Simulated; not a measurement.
Molecule: fluorosilane, sum formula SiH3F, charge 0, multiplicity 1. 
Structure (B3LYP-D3(BJ)/def2-TZVP minimum search):
```
Si
F 1 1.6061
H 1 1.4771 2 108.27
H 1 1.4771 3 110.64 2 -118.50
H 1 1.4771 3 110.64 4 -122.99
```


Quantity: enthalpy of formation at 298 K (from the atomisation energy, B3LYP-D3(BJ)/def2-TZVP harmonic zero-point and thermal terms from the program, and the atoms' enthalpies of formation in the G2/97 table, which holds older values for B and Si; no spin-orbit terms, and no core term in the frozen-core levels), in kJ/mol. Correlated levels leave the core frozen unless marked. Open shells are spin-unrestricted. Spin-orbit coupling is left out. No relativistic terms. The coupled-cluster limit lacks core correlation, which all-electron functionals hold. CBS marks a two-point X^-3 extrapolation of the correlation energy; Hartree-Fock from the larger set (for Q and 5 zeta extrapolated as (X+1)exp(-9√X)).

| level | program | enthalpy of formation at 298 K (kJ/mol) |
|---|---|---|
| HF/cc-pV(D+d)Z | unnamed code | 52.4 |
| PBE-D3(BJ)/def2-TZVPD | unnamed code + dftd3 | -331.4 |
| PBE-D4/def2-TZVPD | unnamed code + dftd4 | -330.9 |
| revPBE-D4/def2-TZVPD | unnamed code + dftd4 | -303.2 |
| BHLYP-D3(BJ)/def2-TZVPD | unnamed code + dftd3 | -327.8 |
| BHLYP-D4/def2-TZVPD | unnamed code + dftd4 | -326.0 |
| BHLYP/def2-TZVPD | unnamed code | -320.8 |

Problem. What does CCSD(T)/CBS(cc-pV(Q+d)Z,cc-pV(5+d)Z) give?

Solution. -368.8 kJ/mol
